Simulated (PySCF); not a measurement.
## Core-level binding energies of `C[C@@]1(F)CS1`

Species: C₃H₅FS.
Structure used (GFN2-xTB), in Å, numbered top down from 1:
```
atom  x, y, z in Å
C1    -1.2626   -0.0018   -0.1624
C2     0.1747    0.4307   -0.1659
F3     0.2957    1.7775    0.0059
C4     1.2624   -0.3855    0.4192
S5     1.3010   -0.2819   -1.3871
H6    -1.3287   -1.0688   -0.3534
H7    -1.7090    0.2244    0.8055
H8    -1.8118    0.5349   -0.9334
H9     1.0190   -1.3575    0.8263
H10    2.0681    0.1326    0.9226
```

Theory: PySCF, delta-SCF UKS SCAN, pcX-2 on the ionised atom, pcseg-1 elsewhere, spin-free X2C. Vertical ΔSCF values, vacuum level as zero.

What binding energy does each computed site have?

| atom(s) | environment | level | binding energy (eV) | above the level's lowest (eV) | count |
| --- | --- | --- | --- | --- | --- |
| C1 | methyl carbon | C 1s | 291.37 | 0.00 | 1 |
| C4 | sp3 carbon bound to sulfur | C 1s | 291.76 | +0.39 | 1 |
| C2 | sp3 C–F carbon | C 1s | 293.95 | +2.58 | 1 |
| F3 | alkyl fluorine | F 1s | 692.70 | 0.00 | 1 |
| S5 | sulfide sulfur | S 1s | 2477.01 | 0.00 | 1 |

The listed C 1s values span 2.58 eV, from C1 (bonded to C and 3 H) to C2 (bonded to F, S and 2 C).

Give the binding energy of C 1s of C4 in hartree and in kJ/mol.

291.76 eV = 10.7220 Eh = 28151 kJ/mol.

Which effective nuclear charge Zeff reproduces each element's mean 1s value in the hydrogen-like formula E = 13.606 eV × Zeff²?

C (Z = 6): mean 292.4 eV, Zeff = 4.64, Z − Zeff = 1.36; F (Z = 9): mean 692.7 eV, Zeff = 7.14, Z − Zeff = 1.86; S (Z = 16): mean 2477.0 eV, Zeff = 13.49, Z − Zeff = 2.51. Means run over the listed sites, weighted by atom count.

Not every level is listed. Geometry: GFN2-xTB; no solvent, vibrations or thermal averaging.

The run took 62 s on an Arm Neoverse N1 with one thread, no GPU (shared host), and the process peaked at 0.49 GiB of memory.
